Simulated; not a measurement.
**Al2Se3 (Cc, No. 9)**

Level of theory: PBE-D3(BJ) (PAW).

Settings: plane-wave cutoff 500 eV, scalar-relativistic PAW data made under PBE.

Cell (relaxed at this level):

```
CELL_PARAMETERS angstrom
      5.80689    -3.34098    -0.00630
      5.80689     3.34098    -0.00630
     -3.75434     0.00000     6.28116
ATOMIC_POSITIONS crystal
  Al 0.55492 0.36267 0.87288
  Al 0.36267 0.55492 0.37288
  Al 0.86676 0.73334 0.88349
  Al 0.73334 0.86676 0.38349
  Se 0.92601 0.09149 0.01288
  Se 0.09149 0.92601 0.51288
  Se 0.24135 0.40149 0.98599
  Se 0.40149 0.24135 0.48599
  Se 0.55826 0.76391 0.99476
  Se 0.76391 0.55826 0.49476
```

| Item | Result |
|---|---|
| volume per atom | 24.36 Å³/atom |

The computed numbers hold no vibrational or temperature effects.

The program is an electronic-structure code.
